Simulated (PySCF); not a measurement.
Species: C₄H₈O.
Structure used (GFN2-xTB), in Å, numbered top down from 1:
```xyz
13
C4H8O angstrom
C      1.3217   -0.4559    0.0466
C      0.0122    0.1915   -0.4048
C     -1.1741   -0.7383   -0.1405
C     -0.2004    1.4687    0.3626
O     -0.3422    2.5579   -0.1154
H      1.4814   -1.3866   -0.4926
H      1.2900   -0.6766    1.1117
H      2.1635    0.2047   -0.1471
H      0.0639    0.4281   -1.4717
H     -1.0399   -1.6727   -0.6801
H     -2.1025   -0.2780   -0.4698
H     -1.2543   -0.9609    0.9216
H     -0.2236    1.3186    1.4617
```

Method: TDDFT CAM-B3LYP/def2-SVPD, vertical, gas phase, core orbitals frozen in the response (PySCF 2.14.0, density-fitted response routines).

Transition dipole moments from the ground state, in atomic units and in the frame of the coordinates above (overall signs are arbitrary), for the states with f of 0.002 or more among the lowest 8:

```
state  E (eV)      μx      μy      μz
   S2   7.395   0.005  -0.052   0.222
   S3   7.925   0.012  -0.264   0.446
   S4   8.164   0.138   0.036   0.032
   S5   8.186   0.051  -0.222  -0.426
   S6   8.359   0.138  -0.009   0.017
   S7   8.441   0.061  -0.607   0.122
   S8   8.822  -0.199  -0.035  -0.023
```

**Question.** Work out the oscillator strengths.

**Answer.** f = (2/3) ΔE |μ|² with ΔE in hartree (27.2114 eV).

| state | \|μ\|² (au) | \|μ\| (D) | f |
| --- | --- | --- | --- |
| S2 | 0.052 | 0.58 | 0.009 |
| S3 | 0.268 | 1.32 | 0.052 |
| S4 | 0.021 | 0.37 | 0.004 |
| S5 | 0.233 | 1.23 | 0.047 |
| S6 | 0.019 | 0.35 | 0.004 |
| S7 | 0.387 | 1.58 | 0.080 |
| S8 | 0.041 | 0.52 | 0.009 |

**Question.** Which bond between heavy atoms lies closest to the direction of the S7 transition dipole?

**Answer.** C4–O5, at 12° from it; next C2–C4 at 42°.

**Question.** What angle do the transition dipoles of S3 and S7 make?

**Answer.** |cos θ| = |μa·μb| / (|μa| |μb|) = 0.67, so θ ≈ 48° (taken between 0 and 90°, since the signs are arbitrary).

**Question.** What peak molar absorption coefficient would the strongest computed level give as a lone Gaussian band 0.4 eV wide at half height?

**Answer.** ε(max) = 2.175×10⁸ f / FWHM, with the width in cm⁻¹. S7: 2.175×10⁸ × 0.0801 / 3226 ≈ 5400 L mol⁻¹ cm⁻¹.

One conformer stands for the species.

The TDDFT CAM-B3LYP/def2-SVPD run behind this (13 atoms in its input) took 14 s of wall time on one thread (processor not recorded).
